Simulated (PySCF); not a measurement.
propargylamine, C₃H₅N, SMILES C#CCN, point group Cs.

Level: PBE0/pcSseg-1 in PySCF (density fitting, grid level 2); geometry and Hessian at that level, cubic constants and property derivatives from steps of ±0.6 along each species' dimensionless normal coordinates, second-order vibrational perturbation theory. The parent has the commonest isotopes.

Equilibrium geometry (Å):

```json
{"atom": "C1", "x": "2.0536", "y": "0.0346", "z": "-0.1877"}
{"atom": "C2", "x": "0.8968", "y": "-0.2469", "z": "-0.0138"}
{"atom": "C3", "x": "-0.5238", "y": "-0.5454", "z": "0.1870"}
{"atom": "N4", "x": "-1.4446", "y": "0.5563", "z": "-0.0484"}
{"atom": "H5", "x": "3.0801", "y": "0.2809", "z": "-0.3411"}
{"atom": "H6", "x": "-0.6679", "y": "-0.9083", "z": "1.2124"}
{"atom": "H7", "x": "-0.8056", "y": "-1.3817", "z": "-0.4651"}
{"atom": "H8", "x": "-1.3319", "y": "0.8970", "z": "-1.0001"}
{"atom": "H9", "x": "-1.2025", "y": "1.3376", "z": "0.5562"}
```

Question: Give the equilibrium and ground-state rotational constants (MHz) of parent; ²H at 5; ²H at 8; ¹³C at 2, ²H at 5; ²H at 6.

Answer: 
| species | Ae | Be | Ce | A0 | B0 | C0 | Δ0 (u Å²) | harmonic ZPE (cm⁻¹) |
| --- | --- | --- | --- | --- | --- | --- | --- | --- |
| parent | 30122 | 4606.9 | 4185.5 | 30029 | 4585.1 | 4161.8 | -5.620 | 16353 |
| ²H at 5 | 29501 | 4280.8 | 3903.9 | 29424 | 4261.8 | 3883.1 | -5.610 | 15720 |
| ²H at 8 | 27423 | 4489.4 | 4072.2 | 27338 | 4468.1 | 4049 | -6.779 | 15610 |
| ¹³C at 2, ²H at 5 | 29447 | 4262.6 | 3887.8 | 29371 | 4243.7 | 3867.1 | -5.610 | 15677 |
| ²H at 6 | 26480 | 4554.2 | 4108.3 | 26377 | 4533 | 4085 | -6.934 | 15623 |

Δ0 = Ic − Ia − Ib from the ground-state constants.

Question: How is the parent's vibrational correction B0 − Be made up?

Answer: 
```tsv
axis	harmonic	Coriolis	cubic	total (MHz)
a	166	-86.2	-173	-93.1
b	7.37	-3.21	-25.9	-21.8
c	3.47	-3.3	-23.9	-23.7
```

Question: And its quartic centrifugal distortion constants from the harmonic force field?

Answer: Asymmetric top, A reduction, Ir representation: ΔJ = 2.59 kHz, ΔJK = -51.3 kHz, ΔK = 732 kHz, δJ = 0.568 kHz, δK = 12.8 kHz.

Question: Which nuclear quadrupole couplings χaa, χbb, χcc (MHz) does the parent show, at equilibrium and averaged?

Answer: 14N at 4: -3.6, 1.5, 2.1 and -3.4, 1.5, 1.9.

A mode lies under 250 cm⁻¹, where this perturbation treatment is rough. Internal rotors are held in one well.

Run time: the PySCF run behind this (9 atoms in its input) took 14 min of wall time on one thread of AMD EPYC 9R45, with a peak memory of 0.52 GiB. The host was shared with other jobs.
